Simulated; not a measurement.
## Nudged elastic band run: AlClH2N, charge -1

Input:

```yaml
crystal:
  periodic: [false, false, false]
  atoms:
    - { symbol: "N", position_ang: [-1.280382, -0.285072, -0.422759] }
    - { symbol: Al, position_ang: [0.322535, 0.069633, 0.075541] }
    - { symbol: Cl, position_ang: [1.891173, 0.261371, -1.45416] }
    - { symbol: H, position_ang: [-1.999484, -0.373616, 0.300661] }
    - { symbol: H, position_ang: [1.066158, 0.327674, 1.500717] }
total_charge: -1
basis:
  gaussian: { orbitals: def2-SVP }
hamiltonian:
  xc: pbe0
  dispersion: d4
neb:
  order_check: false
  images: 5
  f_tol: 0.05
  max_iterations: 60
  final_atoms:
    - { symbol: "N", position_ang: [-0.56502975, -0.07797647, 0.42135733] }
    - { symbol: Al, position_ang: [-0.12036602, -0.12985735, -1.3647738] }
    - { symbol: Cl, position_ang: [2.11598185, 0.33932413, -1.02174418] }
    - { symbol: H, position_ang: [-1.50473791, -0.23902469, 0.77358136] }
    - { symbol: H, position_ang: [0.07415182, 0.10752439, 1.19157929] }
  initial_path:
    images:
      - { positions_ang: [[-1.280382, -0.285072, -0.422759], [0.322535, 0.069633, 0.075541], [1.891173, 0.261371, -1.45416], [-1.999484, -0.373616, 0.300661], [1.066158, 0.327674, 1.500717]] }
      - { positions_ang: [[-1.1759725, -0.2660866, -0.32550249], [0.44321033, 0.10723418, 0.06328052], [1.93668131, 0.26432555, -1.5033064], [-1.83098028, -0.32591655, 0.44740106], [0.62706114, 0.22043342, 1.31812732]] }
      - { positions_ang: [[-1.07156299, -0.24710119, -0.22824597], [0.56388566, 0.14483536, 0.05102004], [1.98218963, 0.2672801, -1.55245281], [-1.66247657, -0.2782171, 0.59414111], [0.18796428, 0.11319283, 1.13553763]] }
      - { positions_ang: [[-0.96715349, -0.22811579, -0.13098946], [0.68456099, 0.18243654, 0.03875955], [2.02769794, 0.27023465, -1.60159921], [-1.49397285, -0.23051765, 0.74088117], [-0.25113258, 0.00595225, 0.95294795]] }
      - { positions_ang: [[-0.83311224, -0.17806935, 0.05312614], [0.41625198, 0.07833858, -0.4290849], [2.05712591, 0.29326448, -1.4083142], [-1.4975612, -0.23335333, 0.75178123], [-0.14270445, 0.03980963, 1.03249173]] }
      - { positions_ang: [[-0.69907099, -0.12802291, 0.23724174], [0.14794298, -0.02575939, -0.89692935], [2.08655388, 0.3162943, -1.21502919], [-1.50114956, -0.23618901, 0.7626813], [-0.03427631, 0.07366701, 1.11203551]] }
      - { positions_ang: [[-0.56502975, -0.07797647, 0.42135733], [-0.12036602, -0.12985735, -1.3647738], [2.11598185, 0.33932413, -1.02174418], [-1.50473791, -0.23902469, 0.77358136], [0.07415182, 0.10752439, 1.19157929]] }
```

Command:

```bash
$ dft run input.yaml --threads 1 --pin off --max-ram 2048MiB --backend cpu --events-out ev --progress --plain --runs-dir out
```

Output, in part (warnings, iteration lines, the closing report on the highest movable image, with atoms numbered from 0; the dipole of an ion depends on the origin):

```
NEB end point (image 0): max|allowed force component| = 5.419e-3 eV/Å (the criterion of neb.relax_end_points is 1.000e-2)
NEB end point (image 6): max|allowed force component| = 1.193e-2 eV/Å (the criterion of neb.relax_end_points is 1.000e-2)
NEB iter   1: max|band force component| = 2.057e1 eV/Å  barrier→ = 7.4442 eV  barrier← = 8.3235 eV  Δτ_max = 0.1893 Å  (180 SCF iters)
NEB iter   2: max|band force component| = 7.979e0 eV/Å  barrier→ = 4.0755 eV  barrier← = 4.9548 eV  Δτ_max = 0.1834 Å  (153 SCF iters)
NEB iter   3: max|band force component| = 5.250e0 eV/Å  barrier→ = 2.3366 eV  barrier← = 3.2159 eV  Δτ_max = 0.2000 Å  (161 SCF iters)
NEB iter   4: max|band force component| = 2.087e0 eV/Å  barrier→ = 1.8909 eV  barrier← = 2.7703 eV  Δτ_max = 0.1888 Å  (154 SCF iters)
NEB iter   5: max|band force component| = 1.773e0 eV/Å  barrier→ = 1.6236 eV  barrier← = 2.5029 eV  Δτ_max = 0.1852 Å  (147 SCF iters)
NEB iter   6: max|band force component| = 1.512e0 eV/Å  barrier→ = 1.6119 eV  barrier← = 2.4913 eV  Δτ_max = 0.2000 Å  (147 SCF iters)
NEB iter   7: max|band force component| = 2.336e0 eV/Å  barrier→ = 1.5204 eV  barrier← = 2.3998 eV  Δτ_max = 0.0999 Å  (146 SCF iters)
NEB iter   8: max|band force component| = 1.312e0 eV/Å  barrier→ = 1.6750 eV  barrier← = 2.5544 eV  Δτ_max = 0.0998 Å  (149 SCF iters)
NEB iter   9: max|band force component| = 7.900e-1 eV/Å  barrier→ = 1.8503 eV  barrier← = 2.7297 eV  Δτ_max = 0.0785 Å  (148 SCF iters)
NEB iter  10: max|band force component| = 9.750e-1 eV/Å  barrier→ = 1.8502 eV  barrier← = 2.7296 eV  CI = image 3  Δτ_max = 0.0990 Å  (147 SCF iters)
NEB iter  11: max|band force component| = 2.588e-1 eV/Å  barrier→ = 1.9277 eV  barrier← = 2.8071 eV  CI = image 3  Δτ_max = 0.1138 Å  (147 SCF iters)
NEB iter  12: max|band force component| = 2.962e-1 eV/Å  barrier→ = 1.9353 eV  barrier← = 2.8147 eV  CI = image 3  Δτ_max = 0.0601 Å  (145 SCF iters)
NEB iter  13: max|band force component| = 1.056e-1 eV/Å  barrier→ = 1.9284 eV  barrier← = 2.8078 eV  CI = image 3  Δτ_max = 0.0045 Å  (142 SCF iters)
NEB iter  14: max|band force component| = 3.246e-2 eV/Å  barrier→ = 1.9282 eV  barrier← = 2.8076 eV  CI = image 3  Δτ_max = 0.0000 Å  (252 SCF iters)
Total energy: -20626.27334408 eV, -758.0015644047 hartree
Atom 0 at    -1.026931    -0.413755    -0.174061 Å, force     0.010750     0.022151     0.014436 eV/Å
Atom 1 at     0.442109     0.602569    -0.076896 Å, force    -0.005719    -0.013860    -0.014278 eV/Å
Atom 2 at     2.047049     0.147963    -1.549432 Å, force    -0.008284     0.002165     0.010467 eV/Å
Atom 3 at    -1.587262     0.039788     0.565196 Å, force    -0.004096    -0.008001    -0.011217 eV/Å
Atom 4 at     0.125036    -0.376576     1.235193 Å, force     0.007349    -0.002455     0.000591 eV/Å
Dipole moment:     0.360040     0.096358    -0.255489 e Å
```

The forces met the threshold. Neighbouring images differ by up to 2.0 eV, so the band resolves the path poorly. A vibrational analysis at the climbing image gives one clearly imaginary mode, 1090i cm⁻¹: a first-order saddle point. The orbitals stay closed-shell, which can raise the energy where a bond breaks towards radicals; this wasn't checked here. Limits of this set-up: an anion without diffuse functions.

Final band (atoms are numbered from 1 in the order of the input):

```tsv
image	path coordinate (Å)	energy (kcal/mol)	Al2–H5 (Å)	N1–H5 (Å)
0	0.00	0.0	1.63	3.10
1	0.54	4.6	1.61	2.87
2	1.08	24.5	1.61	2.41
3	1.62	44.5	1.67	1.82
4	2.25	-2.8	1.95	1.09
5	2.87	-15.6	2.48	1.02
6	3.50	-20.3	2.57	1.02
```

Run time: 4 min on 1 thread of Intel(R) Xeon(R) Processor @ 2.50GHz (Skylake/Cascade Lake) (shared host), peak memory 0.12 GiB.
